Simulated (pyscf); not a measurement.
# Four-centre exchange: GaH₃ (SMILES [GaH3]) + HCl (SMILES Cl) → GaH₃ (SMILES [GaH3]) + HCl (SMILES Cl)

Gas phase, singlet surface, charge 0. Bonds broken: Ga1–H6, H2–Cl5. Bonds formed: Ga1–H2, Cl5–H6. Single points on ωB97X-D3(BJ)/def2-SVP structures (PySCF, gas phase). MP2 and CC: frozen core, UHF for open shells. ΔMP2 is the change of the MP2 total energy from the triple- to the quadruple-zeta basis.

Transition state (Å):

```xyz
6

Ga    -0.1734     1.0067     0.2692
H      0.8921    -0.1917    -1.8823
H      0.9060     1.9558     0.8343
H     -1.7011     1.0534     0.0468
Cl     0.6960    -0.9253    -0.3960
H      0.4092    -1.4570     1.1591
```

One imaginary mode, 1140i cm⁻¹; descent along it reached the two sides named, in the forms told below.

```tsv
bond	change	reactant side (Å)	saddle	product side
Ga1–H6	breaks	1.568	2.7	3.1
H2–Cl5	breaks	1.287	1.669	3.2
Ga1–H2	forms	3.1	2.7	1.568
Cl5–H6	forms	3.2	1.668	1.287
```

Electronic energies relative to the separated reactants (kcal/mol):

```json
[
 {"level": "ωB97X-D3(BJ)/def2-TZVP", "barrier": "82.3", "reaction energy": "0.0", "reverse barrier": "82.3"},
 {"level": "PBE/def2-TZVP", "barrier": "66.9", "reaction energy": "0.0", "reverse barrier": "66.9"},
 {"level": "r²SCAN/def2-TZVP", "barrier": "71.5", "reaction energy": "0.0", "reverse barrier": "71.5"},
 {"level": "B3LYP-D3(BJ)/def2-TZVP", "barrier": "74.3", "reaction energy": "0.0", "reverse barrier": "74.3"},
 {"level": "PBE0-D3(BJ)/def2-TZVP", "barrier": "74.3", "reaction energy": "0.0", "reverse barrier": "74.3"},
 {"level": "M06-2X/def2-TZVP", "barrier": "78.4", "reaction energy": "0.0", "reverse barrier": "78.4"},
 {"level": "ωB97M-D3(BJ)/def2-TZVP", "barrier": "82.6", "reaction energy": "0.0", "reverse barrier": "82.6"},
 {"level": "HF/def2-TZVP", "barrier": "103.2", "reaction energy": "0.0", "reverse barrier": "103.2"},
 {"level": "MP2/def2-QZVPP", "barrier": "80.4", "reaction energy": "0.0", "reverse barrier": "80.4"},
 {"level": "CCSD/def2-TZVPP", "barrier": "83.7", "reaction energy": "0.0", "reverse barrier": "83.7"},
 {"level": "CCSD(T)/def2-TZVPP", "barrier": "79.2", "reaction energy": "0.0", "reverse barrier": "79.2"},
 {"level": "CCSD(T)/def2-TZVPP + ΔMP2(QZVPP)", "barrier": "77.7", "reaction energy": "0.0", "reverse barrier": "77.7"}
]
```

With CCSD(T)/def2-TZVPP + ΔMP2(QZVPP) energies and thermal terms (ideal gas, 1 atm, RRHO with modes under 100 cm⁻¹ raised to 100, one conformer, R ln 2 for rigid chiral ones), in kcal/mol:

```
T (K)   ΔH‡    ΔG‡   ΔH   ΔG
-----  ----  -----  ---  ---
298    75.6   84.3  0.0  0.0
600    75.8   93.1  0.0  0.0
900    76.4  101.6  0.0  0.0
1200   77.0  109.9  0.0  0.0
```

On the reactant side the descent ends in an adduct with a Cl–Ga contact, 7.3 kcal/mol under the separated species and 89.7 kcal/mol under the saddle at ωB97X-D3(BJ)/def2-TZVP. On the product side the descent ends in an adduct with a Cl–Ga contact, 7.3 kcal/mol under the separated species and 89.7 kcal/mol under the saddle at ωB97X-D3(BJ)/def2-TZVP. The same reactants have a lower exit, to Cl–GaH₂ + H₂ (barrier +3.5 kcal/mol at ωB97M-D3(BJ), against +82.6 kcal/mol here). This is the saddle that the search found; another between the same sides may lie lower. The CCSD(T) − MP2 part came from the unnamed code, without density fitting, on the same reference. The frozen core leaves the outer d or s,p core shells of the metals and heavy elements correlated in the MP2 and CC values, and def2-TZVPP describes them poorly, which can shift differences by a few kcal/mol. Elements up to Kr have no core potential and no relativistic terms here.
